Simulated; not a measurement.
## Energy profile

The step: C₃H₇Cl (CC(C)Cl) → C₃H₆ (C=CC) + HCl; bonds formed: Cl1–H8; bonds broken: Cl1–C2, C5–H8 (atoms numbered as in the saddle structure below).

Cl1  (0.030, -2.452, -0.057)
C2  (0.035, 0.131, -0.502)
H3  (0.008, -0.151, -1.549)
C4  (-1.237, 0.481, 0.142)
C5  (1.275, 0.217, 0.136)
H6  (2.169, 0.268, -0.476)
H7  (1.315, 0.683, 1.115)
H8  (1.072, -1.001, 0.302)
H9  (-2.066, -0.110, -0.238)
H10  (-1.424, 1.538, -0.102)
H11  (-1.176, 0.396, 1.227)
(Å)

Electronic energies by CCSD(T) at an estimated basis limit (MP2 extrapolated from triple and quadruple zeta, plus CCSD(T) − MP2 in triple zeta), on PBE0-D4/def2-TZVP structures; C₃H₇Cl, closed shell; no counterpoise correction. Basis: def2-TZVPP and def2-QZVPP; cores frozen in the correlated methods. Extrapolation: Hartree–Fock as exp(−7.88 √X), correlation as X^−2.97.

Task: Give the profile in eV, counted from the start structure. (Judge from chemistry; the value comes from the calculation.)

Result: Computed:
| point | eV |
| --- | --- |
| start structure | 0.000 |
| saddle | 2.480 |
| end structure | 0.793 |
| separated: HCl (Cl1, H8; singlet) + C₃H₆ (linked as [CH2][CH][CH3]; C2, H3, C4, C5, H6, H7, H9, H10, H11; singlet) | 0.951 |

No T1 diagnostic of these runs exceeds 0.023.

For scale, one of the runs: CCSD(T)/def2-TZVPP, 233 basis functions, launched by `dft run in.yaml --threads 4 --pin off --events-out ev --progress --plain --max-ram 9574MiB`. Hardware: 4 CPU threads of a Oxide Virtual Turin-like, shared host. Wall time 49 s; peak host memory 4.2 GiB.
